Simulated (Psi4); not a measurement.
# BCl2 (SMILES Cl[B]Cl): UTPSS/def2-TZVP, part 2 of 2

Psi4 1.11.

**3. The singlet cation: the energy at TPSS/def2-TZVP**

The input, calc.inp:

```
memory 1600 MB

molecule molecule1 {
  1 1
  Cl
  B 1 R2
  Cl 2 R3 1 A3

  R2 = 1.71951
  R3 = 1.719563
  A3 = 125.40165
  units angstrom
  symmetry c1
}

set basis def2-TZVP
set puream true
set e_convergence 1e-09
set d_convergence 1e-08
set scf_type pk
set dft_radial_points 99
set dft_spherical_points 590

E, wfn = energy('tpss', return_wfn=True)
oeprop(wfn, 'QUADRUPOLE', 'MULLIKEN_CHARGES', 'WIBERG_LOWDIN_INDICES')
```

The run is started by

```console
$ psi4 -n 1 calc.inp calc.out
```

calc.out:

```text
Psi4 1.11 release

   => Loading Basis Set <=

    Name: DEF2-TZVP
    Role: ORBITAL
    Keyword: BASIS

         ---------------------------------------------------------
                                   SCF
                              RKS Reference
                        1 Threads,   1525 MiB Core
         ---------------------------------------------------------

  ==> Geometry <==

    Molecular point group: c1
    Full point group: Cs

    Geometry (in Angstrom), charge = 1, multiplicity = 1:

       Center              X                  Y                   Z               Mass
    ------------   -----------------  -----------------  -----------------  -----------------
         CL          -0.605501849777     1.407021128017     0.000000000000    34.968852682000
         B           -0.605501849777    -0.312488871983     0.000000000000    11.009305360000
         CL           0.796133061526    -1.308639707141     0.000000000000    34.968852682000

  Running in c1 symmetry.

  Rotational constants: A =      2.84948  B =      0.10323  C =      0.09963 [cm^-1]
  Rotational constants: A =  85425.23857  B =   3094.90345  C =   2986.69726 [MHz]
  Nuclear repulsion =  102.359068775095409

  Charge       = 1
  Multiplicity = 1
  Electrons    = 38
  Nalpha       = 19
  Nbeta        = 19

  ==> Algorithm <==

  SCF Algorithm Type is PK.
  DIIS enabled.
  MOM disabled.
  Fractional occupation disabled.
  Guess Type is SAD.
  Energy threshold   = 1.00e-09
  Density threshold  = 1.00e-08
  Integral threshold = 1.00e-12

  ==> Primary Basis <==

  Basis Set: DEF2-TZVP
    Blend: DEF2-TZVP
    Number of shells: 37
    Number of basis functions: 105
    Number of Cartesian functions: 120
    Spherical Harmonics?: true
    Max angular momentum: 3

  ==> DFT Potential <==

   => LibXC <=

    Version 7.1.2

   => Composite Functional: TPSS <=

    TPSS Meta-GGA XC Functional

    Deriv               =              1
    GGA                 =           TRUE
    Meta                =           TRUE

    Exchange Hybrid     =          FALSE
    MP2 Hybrid          =          FALSE

   => Exchange Functionals <=

    1.0000   XC_MGGA_X_TPSS

   => Correlation Functionals <=

    1.0000   XC_MGGA_C_TPSS

   => LibXC Density Thresholds  <==

    XC_MGGA_C_TPSS:  1.00E-15
    XC_MGGA_X_TPSS:  1.00E-15

   => Molecular Quadrature <=

    Radial Scheme          =       TREUTLER
    Pruning Scheme         =           NONE
    Nuclear Scheme         =       TREUTLER

    Blocking Scheme        =         OCTREE
    BS radius alpha        =              1
    Pruning alpha          =              1
    Radial Points          =             99
    Spherical Points       =            590
    Total Points           =         166078
    Total Blocks           =           1319
    Max Points             =            256
    Max Functions          =             99
    Weights Tolerance      =       1.00E-15

  ==> Integral Setup <==

  Using in-core PK algorithm.
   Calculation information:
      Number of atoms:                   3
      Number of AO shells:              37
      Number of primitives:             74
      Number of atomic orbitals:       120
      Number of basis functions:       105

      Integral cutoff                 1.00e-12
      Number of threads:                 1

  Performing in-core PK
  Using 30974790 doubles for integral storage.
  We computed 216586 shell quartets total.
  Whereas there are 247456 unique shell quartets.

  ==> DiskJK: Disk-Based J/K Matrices <==

    J tasked:                  Yes
    K tasked:                   No
    wK tasked:                  No
    Memory [MiB]:              927
    Schwarz Cutoff:          1E-12

  Cached 20.0% of DFT collocation blocks in 0.188 [GiB].

  Minimum eigenvalue in the overlap matrix is 1.6940854730E-03.
  Reciprocal condition number of the overlap matrix is 3.6218730329E-04.
    Using symmetric orthogonalization.

  ==> Pre-Iterations <==

  SCF Guess: Superposition of Atomic Densities via on-the-fly atomic UHF (no occupation information).

   -------------------------
    Irrep   Nso     Nmo
   -------------------------
     A        105     105
   -------------------------
    Total     105     105
   -------------------------

  ==> Iterations <==

                        Total Energy        Delta E     RMS |[F,P]|

   @RKS iter SAD:  -945.23012805242490   -9.45230e+02   0.00000e+00
   @RKS iter   1:  -944.98120629441360    2.48922e-01   3.46417e-03 ADIIS/DIIS
   @RKS iter   2:  -944.97291244520773    8.29385e-03   2.91488e-03 ADIIS/DIIS
   @RKS iter   3:  -944.99960368922370   -2.66912e-02   1.60789e-03 ADIIS/DIIS
   @RKS iter   4:  -945.01496340087772   -1.53597e-02   3.85658e-04 ADIIS/DIIS
   @RKS iter   5:  -945.01594460301999   -9.81202e-04   4.42580e-05 DIIS
   @RKS iter   6:  -945.01595551527328   -1.09123e-05   1.51437e-05 DIIS
   @RKS iter   7:  -945.01595683126368   -1.31599e-06   9.58682e-07 DIIS
   @RKS iter   8:  -945.01595683711321   -5.84953e-09   2.15023e-07 DIIS
   @RKS iter   9:  -945.01595683718676   -7.35554e-11   1.92047e-07 DIIS
   @RKS iter  10:  -945.01595683745302   -2.66255e-10   1.56455e-08 DIIS
   @RKS iter  11:  -945.01595683745597   -2.95586e-12   9.60261e-10 DIIS
  Energy and wave function converged.

  ==> Post-Iterations <==

   Electrons on quadrature grid:
      Ntotal   =   37.9999999147 ; deviation = -8.529e-08

    Orbital Energies [Eh]
    ---------------------

    Doubly Occupied:

       1A   -101.295780     2A   -101.295772     3A     -9.543591
       4A     -9.543582     5A     -7.321844     6A     -7.321837
       7A     -7.314199     8A     -7.314191     9A     -7.313470
      10A     -7.313461    11A     -7.032413    12A     -1.081669
      13A     -1.051993    14A     -0.735381    15A     -0.671285
      16A     -0.611112    17A     -0.609956    18A     -0.564081
      19A     -0.553125

    Virtual:

      20A     -0.433198    21A     -0.355510    22A     -0.205236
      23A     -0.164542    24A     -0.149639    25A     -0.098504
      26A     -0.075043    27A     -0.071912    28A      0.015212
      29A      0.018545    30A      0.021708    31A      0.029903
      32A      0.030584    33A      0.110743    34A      0.111887
      35A      0.118489    36A      0.127807    37A      0.147646
      38A      0.173153    39A      0.196348    40A      0.220580
      41A      0.309742    42A      0.321212    43A      0.356592
      44A      0.382003    45A      0.413177    46A      0.501568
      47A      0.514983    48A      0.525066    49A      0.628730
      50A      0.637137    51A      0.710648    52A      0.712402
      53A      0.786111    54A      0.811584    55A      1.271332
      56A      1.297105    57A      1.308784    58A      1.355894
      59A      1.363923    60A      1.373217    61A      1.414036
      62A      1.439329    63A      1.440201    64A      1.452920
      65A      1.509975    66A      1.511558    67A      1.538118
      68A      1.543071    69A      1.544788    70A      1.602534
      71A      1.606046    72A      1.630477    73A      1.684827
      74A      1.707370    75A      1.777455    76A      1.779673
      77A      1.785983    78A      1.803961    79A      1.852583
      80A      1.925707    81A      1.939561    82A      1.952265
      83A      1.963153    84A      1.965673    85A      2.006663
      86A      2.128320    87A      2.144543    88A      2.165024
      89A      2.287740    90A      2.379170    91A      2.593064
      92A      2.661338    93A      2.673138    94A      2.837136
      95A      2.958031    96A      3.015079    97A     10.329867
      98A     10.345372    99A     10.358956   100A     10.391864
     101A     10.771903   102A     10.855371   103A     13.578828
     104A     24.480332   105A     24.656628

    Final Occupation by Irrep:
              A
    DOCC [    19 ]
    NA   [    19 ]
    NB   [    19 ]

  @RKS Final Energy:  -945.01595683745597

   => Energetics <=

    Nuclear Repulsion Energy =            102.3590687750954089
    One-Electron Energy =               -1496.7490275564171043
    Two-Electron Energy =                 509.6326026344166849
    DFT Exchange-Correlation Energy =     -60.2586006905510274
    Empirical Dispersion Energy =           0.0000000000000000
    VV10 Nonlocal Energy =                  0.0000000000000000
    Total Energy =                       -945.0159568374559740

Computation Completed

Properties will be evaluated at   0.000000,   0.000000,   0.000000 [a0]

Properties computed using the SCF density matrix

 Multipole Moments:

 ------------------------------------------------------------------------------------
     Multipole            Electronic (a.u.)      Nuclear  (a.u.)        Total (a.u.)
 ------------------------------------------------------------------------------------

 L = 1.  Multiply by 2.5417464519 to convert [e a0] to [Debye]
 Dipole X            :         -0.9291024            0.4029300           -0.5261724
 Dipole Y            :         -0.4794061            0.2079451           -0.2714611
 Dipole Z            :         -0.0000000            0.0000000           -0.0000000
 Magnitude           :                                                    0.5920714

 ------------------------------------------------------------------------------------

	total time  =         11 seconds =       0.18 minutes

Properties will be evaluated at   0.000000,   0.000000,   0.000000 [a0]
OEProp: No title given, name of density matrix used for the following properties is 'SCF density'

 Multipole Moments:

 ------------------------------------------------------------------------------------
     Multipole            Electronic (a.u.)      Nuclear  (a.u.)        Total (a.u.)
 ------------------------------------------------------------------------------------

 L = 1.  Multiply by 2.5417464519 to convert [e a0] to [Debye]
 Dipole X            :         -0.9291024            0.4029300           -0.5261724
 Dipole Y            :         -0.4794061            0.2079451           -0.2714611
 Dipole Z            :         -0.0000000            0.0000000           -0.0000000
 Magnitude           :                                                    0.5920714

 L = 2.  Multiply by 1.3450342976 to convert [e a0^2] to [Debye ang]
 Quadrupole XX       :        -83.8298952           67.2823905          -16.5475047
 Quadrupole XY       :        109.8663535         -111.5908693           -1.7245158
 Quadrupole XZ       :          0.0000000            0.0000000            0.0000000
 Quadrupole YY       :       -239.9893132          225.8928275          -14.0964858
 Quadrupole YZ       :          0.0000000            0.0000000            0.0000000
 Quadrupole ZZ       :        -19.9845534            0.0000000          -19.9845534
 Traceless XX        :         30.7713587          -30.4426821            0.3286766
 Traceless YY        :       -125.3880593          128.1677548            2.7796955
 Traceless ZZ        :         94.6167006          -97.7250727           -3.1083721

 ------------------------------------------------------------------------------------
  Mulliken Charges: (a.u.)
   Center  Symbol    Alpha    Beta     Spin     Total
       1    CL     8.35841  8.35841  0.00000  0.28318
       2     B     2.28316  2.28316  0.00000  0.43368
       3    CL     8.35843  8.35843  0.00000  0.28314

   Total alpha = 19.00000, Total beta = 19.00000, Total charge =  1.00000

  Wiberg Bond Indices using Orthogonal Lowdin Orbitals:

  Irrep: 1 Size: 3 x 3

                 1                   2                   3

    1     0.00000000000000     2.54540088200767     0.18510360751697
    2     2.54540088200767     0.00000000000000     2.54528877670621
    3     0.18510360751697     2.54528877670621     0.00000000000000

  Atomic Valences:

 #  #
 Irrep: 1
      1:    2.730504489524635
      2:    5.090689658713872
      3:    2.730392384223176

    Psi4 run time: 0:00:10.98
```

It took 12 s on 1 thread of Intel Xeon 6975P-C (Granite Rapids), shared host; peak memory 0.65 GiB.

**4. Results**

What follows sums up all 2 parts.

At UTPSS/def2-TZVP:

| quantity | value |
| --- | --- |
| doublet BCl2: total energy | -945.33610 Eh |
| doublet BCl2: dipole moment | 0.37 D |
| doublet BCl2: HOMO energy (highest over α and β) | -5.32 eV |
| doublet BCl2: LUMO energy (lowest over α and β) | -2.88 eV |
| doublet BCl2: ⟨S²⟩ | 0.754 |
| doublet BCl2: largest force on an atom | 0.356 eV/Å |
| singlet cation: total energy | -945.01596 Eh |
| singlet cation: HOMO energy | -15.05 eV |
| singlet cation: LUMO energy | -11.79 eV |
| singlet cation: HOMO–LUMO gap | 3.26 eV |
| vertical ionisation energy (to the singlet cation) | 8.712 eV |

Removing an electron at fixed nuclei costs 8.71 eV (841 kJ/mol). The largest force (doublet BCl2) is 0.36 eV/Å: the shape isn't a stationary point for this species at this level. Only the singlet of the ionised species was computed; a triplet could lie lower.
